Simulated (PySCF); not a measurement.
C₃H₃N.
SMILES with atom numbers: `[C-:1]#[N+:2][CH:3]=[CH2:4]` (hydrogens: H5 on C3; H6, H7 on C4)
Bond orders are those of one Lewis drawing.

Method: PBE0-D3(BJ)/def2-SVP geometry optimisation, gas phase in PySCF; density fitting, grid level 1; the optimiser is geomeTRIC in internal coordinates, started from an MMFF94s structure with every atom displaced at random (about 0.03 Å).

Step 2: E = -4638.6041 eV
```
atom  x, y, z in Å  |  force x, y, z in eV/Å
C1      0.2234   -0.1970    2.4581    0.039  -0.011  -0.223
N2      0.1910    0.0646    1.3089   -0.018   0.229   0.712
C3      0.1251    0.4727    0.0069    0.016  -0.258  -0.215
C4     -0.1848   -0.3993   -0.9533   -0.008  -0.147  -0.374
H5      0.3532    1.5287   -0.1698   -0.025  -0.027  -0.024
H6     -0.2294   -0.1267   -2.0090    0.007   0.208   0.054
H7     -0.3867   -1.4449   -0.7102   -0.011   0.008   0.070
```

Step 3: E = -4638.6005 eV
```
atom  x, y, z in Å  |  force x, y, z in eV/Å
C1      0.2515   -0.0954    2.5185    0.025   0.024  -0.364
N2      0.2015    0.0890    1.3535   -0.118  -0.423   0.409
C3      0.1250    0.3953    0.0237   -0.088   0.590  -0.241
C4     -0.2059   -0.4215   -0.9803    0.289  -0.221   0.274
H5      0.3294    1.4545   -0.1638    0.065   0.022  -0.119
H6     -0.2048   -0.0421   -2.0029   -0.090   0.038   0.026
H7     -0.4049   -1.4818   -0.8172   -0.083  -0.031   0.016
```

Step 4: E = -4638.6230 eV
```
atom  x, y, z in Å  |  force x, y, z in eV/Å
C1      0.2356   -0.1473    2.4907    0.027  -0.041   0.009
N2      0.1920    0.0801    1.3369   -0.023   0.114  -0.072
C3      0.1278    0.4340    0.0101   -0.045  -0.139   0.160
C4     -0.1838   -0.4257   -0.9624    0.043   0.148  -0.071
H5      0.3409    1.4895   -0.1890    0.010  -0.029   0.003
H6     -0.2213   -0.0537   -1.9871   -0.019  -0.096  -0.050
H7     -0.3994   -1.4788   -0.7677    0.006   0.043   0.021
```

Step 5: E = -4638.6233 eV
```
atom  x, y, z in Å  |  force x, y, z in eV/Å
C1      0.2385   -0.1666    2.4848    0.024  -0.047   0.073
N2      0.1873    0.0782    1.3354   -0.062   0.110  -0.135
C3      0.1199    0.4448    0.0132    0.089  -0.014  -0.035
C4     -0.1778   -0.4105   -0.9671   -0.089  -0.133   0.023
H5      0.3453    1.4982   -0.1799   -0.014   0.015   0.021
H6     -0.2247   -0.0891   -2.0089    0.041   0.101   0.053
H7     -0.3967   -1.4569   -0.7460    0.010  -0.033   0.001
```

**Question.** Estimate the geometry and energy of step 6. (The exact step hangs on the optimiser's Hessian estimate; all steps are aligned on step 5, rigid shifts and turns removed.)

**Answer.** E = -4638.6258 eV, largest force 0.069 eV/Å
```
atom  x, y, z in Å  |  force x, y, z in eV/Å
C1      0.2406   -0.1586    2.4863    0.017  -0.025  -0.013
N2      0.1875    0.0824    1.3354   -0.034   0.037   0.046
C3      0.1219    0.4386    0.0125    0.022  -0.011  -0.024
C4     -0.1825   -0.4178   -0.9648   -0.005  -0.009  -0.010
H5      0.3424    1.4927   -0.1833   -0.001   0.003  -0.005
H6     -0.2186   -0.0719   -1.9988    0.001   0.006   0.003
H7     -0.3994   -1.4674   -0.7559    0.001  -0.001   0.003
```

The energy changes by -0.0025 eV. The first-order estimate −F·Δx gives -0.0047 eV and the mean of the old and new forces, exact on a quadratic surface, -0.0025 eV. The step makes an angle of 60° with the force vector and moves no atom by more than 0.021 Å.

The cost below is that of the whole optimisation. The run took 11 s of wall time on one thread, Arm Neoverse V1 (aarch64), no GPU, shared host, and the process peaked at 0.30 GiB of memory.
